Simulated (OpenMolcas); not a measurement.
# A workflow on SiH (SMILES [SiH])

Wanted: a series of 11 runs (ROHF/aug-cc-pVDZ, CASSCF(3,3)/aug-cc-pVDZ, MC-PDFT[trevPBE](3,3)/aug-cc-pVDZ, CASPT2(3,3)/aug-cc-pVDZ, CASPT2[IPEA 0.1](3,3)/aug-cc-pVDZ, PC-NEVPT2(3,3)/aug-cc-pVDZ, MC-PDFT[ftBLYP](3,3)/aug-cc-pVDZ) of HSi. 

The calculation is run with OpenMolcas 26.06.

1 further run of the same task is left out (set aside as unsound or not needed).

**1. The structure to begin with**

The species is SiH (2 atoms), meant as a doublet with charge 0. As SMILES, `[SiH]`. The shape is that of a PBE0-D4/def2-TZVP optimisation.

Bond lengths: Si1–H2 1.532 Å.

**2. A single-point energy at ROHF/aug-cc-pVDZ (run 1)**

step1.inp reads:

```
&GATEWAY
BasisSet
Si.aug-cc-pVDZ....
Si1 0.000000 0.000000 -0.007580 angstrom
End of Basis
BasisSet
H.aug-cc-pVDZ....
H2 0.000000 0.000000 1.524140 angstrom
End of Basis
&SEWARD
&SCF
UHF
Spin=2
PrOrbitals=1 2
&RASSCF
FileOrb=$Project.UnaOrb
Spin=2
Nactel=1 0 0
Inactive=7
Ras2=1
OutOrbitals=Canonical
OrbListing=NoCore
```

Run with:

```console
$ export MOLCAS_MEM=1860
$ pymolcas step1.inp > step1.log
```

Standard output:

```text
--- Start Module: gateway ---
[...]
--- Stop Module: gateway /rc=_RC_ALL_IS_WELL_ ---
[...]
      Basis functions           36
[...]
--- Start Module: scf ---
[...]
       Convergence after  10 Iterations
[...]
::    Total SCF energy                               -289.4303546434
[...]
      Total spin, S                                     0.5097638007
[...]
--- Stop Module: scf /rc=_RC_ALL_IS_WELL_ ---
--- Start Module: rasscf ---
[...]
      Number of active orbitals                  1
[...]
      Spin quantum number                      0.5
[...]
      Active orbitals                            1
[...]
      Number of CSFs                             1
[...]
      Number of root(s) required                 1
[...]
      Convergence after  8 iterations
[...]
      printout of CI-coefficients larger than  0.05 for root  1
      energy=    -289.425926
      conf/sym  1     Coeff  Weight
             1  u   1.00000 1.00000
      Natural orbitals and occupation numbers for root  1
      sym 1:   1.000000
      ************************************************************************************************************************
      *                                                    Final results                                                     *
[...]
::    RASSCF root number  1 Total energy:   -289.42592563
[...]
      Total electronic charge=   15.000000
      Total            charge=   -0.000000
[...]
      Dipole Moment (debye):
      Origin of the operator (angstrom)=    0.0000    0.0000    0.0457
                   X= -1.5424E-09               Y= -3.2520E-09               Z=  2.4693E-01           Total=  2.4693E-01
      Quadrupole Moment (debye*angstrom):
[...]
--- Stop Module: rasscf /rc=_RC_ALL_IS_WELL_ ---
[...]
```

It took 1.6 s on 1 thread of Intel Xeon 6975P-C (Granite Rapids), shared host; peak memory 0.37 GiB.

**3. The vertical excitations at CASSCF(3,3)/aug-cc-pVDZ (3 states averaged) (run 2)**

step2.input reads:

```
&GATEWAY
BasisSet
Si.aug-cc-pVDZ....
Si1 0.000000 0.000000 -0.007580 angstrom
End of Basis
BasisSet
H.aug-cc-pVDZ....
H2 0.000000 0.000000 1.524140 angstrom
End of Basis
&SEWARD
&RASSCF
FileOrb=$CurrDir/step1.RasOrb
Spin=2
Nactel=3 0 0
Inactive=6
Ras2=3
CIRoot=3 3 1
OrbListing=NoCore
```

Run with:

```console
$ export MOLCAS_MEM=1860
$ pymolcas step2.input > step2.log
```

Standard output:

```text
--- Start Module: gateway ---
[...]
--- Stop Module: gateway /rc=_RC_ALL_IS_WELL_ ---
--- Start Module: seward ---
[...]
      Basis functions           36
--- Stop Module: seward /rc=_RC_ALL_IS_WELL_ ---
--- Start Module: rasscf ---
[...]
      Number of active orbitals                  3
[...]
      Spin quantum number                      0.5
[...]
      Active orbitals                            3
[...]
      Number of CSFs                             8
[...]
      Number of root(s) required                 3
[...]
      Convergence after 16 iterations
[...]
      printout of CI-coefficients larger than  0.05 for root  1
      energy=    -289.431210
      conf/sym  111     Coeff  Weight
             1  2u0   0.99060 0.98129
             8  0u2   0.13673 0.01869
[...]
      Natural orbitals and occupation numbers for root  1
      sym 1:   1.962611   1.000000   0.037389
      Natural orbitals and occupation numbers for root  2
      sym 1:   1.962610   0.037390   1.000000
      Natural orbitals and occupation numbers for root  3
      sym 1:   1.000000   1.000000   1.000000
      ************************************************************************************************************************
      *                                                    Final results                                                     *
[...]
::    RASSCF root number  1 Total energy:   -289.43121048
::    RASSCF root number  2 Total energy:   -289.43121042
::    RASSCF root number  3 Total energy:   -289.30725543
[...]
      Total electronic charge=   15.000000
      Total            charge=   -0.000000
[...]
      Dipole Moment (debye):
      Origin of the operator (angstrom)=    0.0000    0.0000    0.0457
                   X= -8.9743E-13               Y=  7.4046E-14               Z= -1.9346E-01           Total=  1.9346E-01
      Quadrupole Moment (debye*angstrom):
[...]
--- Stop Module: rasscf /rc=_RC_ALL_IS_WELL_ ---
[...]
```

Run time: 1.6 s. Hardware: 1 thread of Intel Xeon 6975P-C (Granite Rapids), shared host; peak memory 0.37 GiB.

Run 3 isn't shown in full; the table further down has it.

**4. The excited states at CASPT2(3,3)/aug-cc-pVDZ (ipea shift 0.25 Eh, pt2 variant XMS, real shift 0.3 Eh, 3 states averaged) (run 4)**

step4.inp reads:

```
* HSi CASPT2
>>> EXPORT MOLCAS_PRINT=2
&GATEWAY
BasisSet
Si.aug-cc-pVDZ....
Si1 0.000000 0.000000 -0.007580 angstrom
End of Basis
BasisSet
H.aug-cc-pVDZ....
H2 0.000000 0.000000 1.524140 angstrom
End of Basis
&SEWARD
&RASSCF
FileOrb=$CurrDir/step2.RasOrb
Spin=2
Nactel=3 0 0
Inactive=6
Ras2=3
CIRoot=3 3 1
LevShft=0.1
OrbListing=NoCore
&CASPT2
XMultistate=all
IPEA=0.25
Shift=0.3
```

Run with:

```console
$ export MOLCAS_MEM=1860
$ pymolcas step4.inp > step4.log
```

Standard output:

```text
--- Start Module: gateway ---
[...]
--- Stop Module: gateway /rc=_RC_ALL_IS_WELL_ ---
[...]
      Basis functions           36
[...]
--- Start Module: rasscf ---
[...]
      Number of active orbitals                  3
[...]
      Spin quantum number                      0.5
[...]
      Active orbitals                            3
[...]
      Number of CSFs                             8
[...]
      Number of root(s) required                 3
[...]
      Convergence after  4 iterations
[...]
      printout of CI-coefficients larger than  0.05 for root  1
      energy=    -289.431210
      conf/sym  111     Coeff  Weight
             1  2u0   0.29948 0.08969
             3  20u   0.94425 0.89162
             5  02u  -0.13033 0.01699
[...]
      Natural orbitals and occupation numbers for root  1
      sym 1:   1.962612   0.037388   1.000000
      Natural orbitals and occupation numbers for root  2
      sym 1:   1.962612   1.000000   0.037388
      Natural orbitals and occupation numbers for root  3
      sym 1:   1.000000   1.000000   1.000000
      ************************************************************************************************************************
      *                                                    Final results                                                     *
[...]
::    RASSCF root number  1 Total energy:   -289.43120997
::    RASSCF root number  2 Total energy:   -289.43120992
::    RASSCF root number  3 Total energy:   -289.30725643
[...]
      Total electronic charge=   15.000000
      Total            charge=   -0.000000
[...]
      Dipole Moment (debye):
      Origin of the operator (angstrom)=    0.0000    0.0000    0.0457
                   X= -1.4691E-12               Y=  6.9992E-13               Z= -1.9336E-01           Total=  1.9336E-01
      Quadrupole Moment (debye*angstrom):
[...]
--- Stop Module: rasscf /rc=_RC_ALL_IS_WELL_ ---
[...]
--- Start Module: caspt2 ---
[...]
      Reference weight:           0.95822
[...]
::    XMS-CASPT2 Root  1     Total energy:   -289.50627275
::    XMS-CASPT2 Root  2     Total energy:   -289.50627271
::    XMS-CASPT2 Root  3     Total energy:   -289.39155485
[...]
--- Stop Module: caspt2 /rc=_RC_ALL_IS_WELL_ ---
[...]
```

It took 1.5 s on 1 thread of Intel Xeon 6975P-C (Granite Rapids), shared host; peak memory 0.37 GiB.

Runs 5 to 10 aren't shown in full; the table further down has their settings and results.

**5. A structure relaxation at CASSCF(3,3)/aug-cc-pVDZ (run 11)**

step11.inp reads:

```
* HSi CASSCF

&gateway
 basisset
 Si.aug-cc-pVDZ....
 Si1 0.000000 0.000000 -0.007580 angstrom
 End of Basis
 basisset
 H.aug-cc-pVDZ....
 H2 0.000000 0.000000 1.524140 angstrom
 End of Basis
>>> COPY $CurrDir/step2.RasOrb $Project.RasOrb
>>> EXPORT MOLCAS_MAXITER=40
>>> Do While

&seward

&rasscf
 fileorb = $Project.RasOrb
 spin = 2
 nactel = 3 0 0
 inactive = 6
 ras2 = 3
 orblisting = Nothing

&slapaf
>>> EndDo
```

Run with:

```console
$ export MOLCAS_MEM=1860
$ pymolcas step11.inp > step11.log
```

Standard output:

```text
--- Start Module: gateway ---
[...]
--- Stop Module: gateway /rc=_RC_ALL_IS_WELL_ ---
[...]
      Basis functions           36
[...]
      Number of active orbitals                  3
[...]
      Spin quantum number                      0.5
[...]
      Active orbitals                            3
[...]
      Number of CSFs                             8
[...]
      Number of root(s) required                 1
[...]
      Convergence after 14 iterations
[...]
      printout of CI-coefficients larger than  0.05 for root  1
      energy=    -289.443577
      conf/sym  111     Coeff  Weight
             1  2u0  -0.98335 0.96699
             8  0u2  -0.18170 0.03301
      Natural orbitals and occupation numbers for root  1
      sym 1:   1.933972   1.000000   0.066028
      ************************************************************************************************************************
      *                                                    Final results                                                     *
[...]
::    RASSCF root number  1 Total energy:   -289.44357725
[...]
 *              Molecular gradients               *
 **************************************************
  Irreducible representation: a
 ------------------------------------------------------------------------------------------
                              X                       Y                       Z
 ------------------------------------------------------------------------------------------
  SI1               1.26501473481919E-13   -1.46718103481954E-13   -2.51310101172075E-03
  H2               -1.26501473481918E-13    1.46718103481954E-13    2.51310101172342E-03
 ------------------------------------------------------------------------------------------
[...]
--- Start Module: slapaf ---
[...]
--- Stop Module: slapaf /rc=_RC_INVOKED_OTHER_MODULE_ ---
[...]
      Convergence after  4 iterations
[...]
      Natural orbitals and occupation numbers for root  1
      sym 1:   1.933804   1.000000   0.066196
      ************************************************************************************************************************
      *                                                    Final results                                                     *
[...]
::    RASSCF root number  1 Total energy:   -289.44359670
[...]
      Total electronic charge=   15.000000
      Total            charge=   -0.000000
[...]
      Dipole Moment (debye):
      Origin of the operator (angstrom)=    0.0000    0.0000    0.0494
                   X=  7.1907E-13               Y=  1.2768E-13               Z=  1.5273E-01           Total=  1.5273E-01
      Quadrupole Moment (debye*angstrom):
[...]
```

It took 4.5 s on 1 thread of Intel Xeon 6975P-C (Granite Rapids), shared host; peak memory 0.38 GiB.

Steps, from the record of the run:

```tsv
step	energy from the first frame kept (eV)	largest force (eV/Å)
0	0.0000	0.1292
1	-0.0005	0.0290
2	-0.0005	0.0003
```

After the run. Bond lengths: Si1–H2 1.524 Å.

**6. Overview of the runs**

```tsv
run	level	starting guess	task	partner	energy (Eh)	dipole moment (D) of the reference	wall time
1	ROHF/aug-cc-pVDZ	–	energy	base	-289.425926	0.25	1.6 s
2	CASSCF(3,3)/aug-cc-pVDZ (3 states averaged)	orbitals of step 1	excited	base	-289.431210	0.35	1.6 s
3	MC-PDFT[trevPBE](3,3)/aug-cc-pVDZ (hybrid share 0.25, 3 states averaged)	orbitals of step 2	excited	base	-289.797057	–	1.8 s
4	CASPT2(3,3)/aug-cc-pVDZ (ipea shift 0.25 Eh, pt2 variant XMS, real shift 0.3 Eh, 3 states averaged)	orbitals of step 2	excited	base	-289.506273	0.35	1.5 s
5	CASSCF(3,3)/aug-cc-pVDZ (3 states averaged, root 1, time step au 20)	orbitals of step 2	md	base	-289.431248	–	14 s
6	CASSCF(3,3)/aug-cc-pVDZ (root 2, 3 states averaged)	orbitals of step 2	optimise	base	-289.431251	–	6.3 s
7	CASPT2[IPEA 0.1](3,3)/aug-cc-pVDZ (ipea shift 0.1 Eh, pt2 variant XMS, 3 states averaged)	orbitals of step 2	excited	base	-289.511354	0.35	1.6 s
8	PC-NEVPT2(3,3)/aug-cc-pVDZ (pt2 variant QD-PC-NEVPT2, 3 states averaged)	orbitals of step 2	excited	base	-289.507701	0.35	1.4 s
9	MC-PDFT[ftBLYP](3,3)/aug-cc-pVDZ	orbitals of step 2	energy	other spin	-289.967087	0.16	1.6 s
10	CASSCF(3,3)/aug-cc-pVDZ (3 states averaged)	orbitals of step 2	excited	base	-289.431210	0.35	1.5 s
11	CASSCF(3,3)/aug-cc-pVDZ	orbitals of step 2	optimise	base	-289.443597	0.15	4.5 s
```

**7. Outcome**

```
                                                       quantity          value
       run 11, CASSCF(3,3)/aug-cc-pVDZ: total energy at the end  -289.44360 Eh
run 11, CASSCF(3,3)/aug-cc-pVDZ: dipole moment (CASSCF density)         0.15 D
                   run 11, CASSCF(3,3)/aug-cc-pVDZ: bond length        1.524 Å
```

All runs together took 37 s, the longest 14 s.
